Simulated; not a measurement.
The cluster C6H11. Charge 0, multiplicity 2. Geometry PBE0-D4/def2-SVP; atoms count from 1.

```
atom   x (Å)   y (Å)   z (Å)
  C1  -0.828   0.695  -0.446
  C2  -1.732  -0.019   0.567
  C3   0.616  -0.687   0.892
  C4  -0.763  -0.724   1.457
  C5   1.621   0.458  -1.186
  C6   0.410  -0.203  -0.555
  H7   1.929   1.346  -0.608
  H8  -2.406   0.668   1.109
  H9  -1.034  -1.205   2.399
 H10   1.147  -1.654   0.949
 H11   1.409   0.787  -2.215
 H12  -1.312   0.875  -1.418
 H13  -2.401  -0.740   0.051
 H14   1.259   0.036   1.440
 H15   0.131  -1.084  -1.162
 H16   2.481  -0.228  -1.227
 H17  -0.525   1.679  -0.046
```

Another isomer (doublet) lies 0.09 eV lower at PBE0-D4/def2-TZVP; other spin states weren't run for this one.

Question: Estimate the Mulliken populations from the PBE0/def2-TZVP orbitals of the program.

Answer: 
```csv
atom,charge (e),spin (α − β)
C1,-0.20,0.01
C2,-0.14,-0.09
C3,-0.16,-0.09
C4,-0.23,1.03
C5,-0.37,0.00
C6,-0.05,0.01
H7,0.11,0.00
H8,0.11,0.03
H9,0.12,-0.05
H10,0.11,0.03
H11,0.12,0.00
H12,0.11,0.00
H13,0.09,0.06
H14,0.09,0.06
H15,0.07,0.00
H16,0.12,0.00
H17,0.09,0.00
```
Mulliken values and Mayer orders depend strongly on the basis.

Question: Where does the spin sit?

Answer: Summed by element: C 0.87, H 0.13, of 1 unpaired in all. Largest on single atoms: C4 1.03, C3 -0.09, C2 -0.09.

Question: And the Mayer bond orders between bonded heavy atoms (over 0.3)?

Answer: C1–C2 1.05 (1.53 Å); C1–C6 1.00 (1.53 Å); C2–C4 1.04 (1.49 Å); C3–C4 1.04 (1.49 Å); C3–C6 1.02 (1.54 Å); C5–C6 0.99 (1.52 Å).
